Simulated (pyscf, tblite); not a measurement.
**Routes from C₃H₄ (SMILES C1=CC1)**

Candidate steps break at most two bonds and form at most two. Each was searched with GFN2-xTB (tblite) first. Optimised with ωB97X-D3(BJ)/def2-SVP in PySCF. Correlated levels are frozen-core, on RHF or UHF. ΔMP2 is the change of the MP2 total energy from the triple- to the quadruple-zeta basis. Energies: CCSD(T)/def2-TZVPP + ΔMP2(QZVPP), kcal/mol, from the reactant's lowest minimum found, singlet surface.

```
products                                          type   ΔE‡     ΔE  ΔG‡ 298 K  ΔG‡ 900 K  ν‡ (cm⁻¹)
--------------------------------------  --------------  ----  -----  ---------  ---------  ---------
cyclic C₃H₄ (SMILES [C]1CC1) [singlet]  hydrogen shift  57.8  +44.9       54.5       53.4       739i
cyclic C₃H₄ (SMILES C1=CC1)             hydrogen shift  95.6    0.0       90.4       89.4      2128i
```

Candidates for which no direct saddle was found, with how the search ended (this doesn't prove that none exists):
- :HC–CH=CH₂ by ring opening with a hydrogen shift: saddle found joins the same species on both sides

Under all of these lies the exit by plain ring opening, without a hydrogen shift, to :HC–CH=CH₂ [singlet] (barrier +39.7 kcal/mol at ωB97M-D3(BJ)). Plain bond fissions and candidates not yet searched are not listed, and one of them may be faster. Each barrier is that of the saddle found; lower ones may exist. A restricted singlet here is unstable towards spin polarisation, as is usual where a triplet lies low; its energy is less safe. The CCSD(T) − MP2 part came from the unnamed code, without density fitting, on the same reference.
